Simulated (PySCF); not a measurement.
**Property card for 1,1-difluoro-2-chlorocyclopropane (`FC1(F)C[C@H]1Cl`)**

1,1-difluoro-2-chlorocyclopropane, C3H3ClF2.
Numbering: `[F:1][C:2]1([F:3])[CH2:4][C@H:5]1[Cl:6]` (hydrogens: H7, H8 on C4; H9 on C5)

Some functional groups and rings: C–F bond, C–Cl bond and cyclopropane ring.

**GFN2-xTB geometry**

```
Point group of the GFN2-xTB geometry                  : C1
Rotational constants A, B, C of the GFN2-xTB geometry : 5.552, 1.920, 1.741 GHz
```

PBE0/pcSseg-1 ground state and GIAO shieldings, non-relativistic (PySCF):

```
Dipole moment                                               : 2.21 D
HOMO energy                                                 : -8.26 eV
LUMO energy                                                 : 0.22 eV
HOMO–LUMO gap                                               : 8.48 eV
Lowest Hirshfeld atomic charge                              : -0.10 e on C4
Highest Hirshfeld atomic charge                             : +0.16 e on C2
13C chemical shifts (computed TMS as zero) by class         : 116.4 (C2), 40.9 (C5), 23.3 (C4) ppm
1H chemical shifts (computed TMS as zero) by class          : 3.42 (H9), 1.74 (H8), 1.37 (H7) ppm
Isotropic shieldings of nuclei other than C and H, by class : 315 (F3), 331 (F1), 840 (Cl6) ppm
Mayer bond orders between heavy atoms                       : F1–C2 1.00, C2–F3 0.97, C2–C4 0.97, C4–C5 0.86, C5–Cl6 1.03, C5–C2 0.90
```

Monoisotopic mass from the formula: 111.9891 u.

 With B = h/(8π²I), that is 505.379 GHz u Å² over I, the principal moments of inertia are 91.0, 263.2 and 290.3 u Å² (most abundant isotopes). The rotational constants make it an asymmetric top with κ = (2B − A − C)/(A − C) = -0.91, nearer the prolate limit (−1). In atomic units the dipole is 0.87 e·bohr (1 au = 2.5417 D).

Isolated species at its GFN2-xTB geometry, gas phase.

Run time: the PBE0/pcSseg-1 NMR shielding run behind this (9 atoms in its input) took 15 s on one thread (processor not recorded).
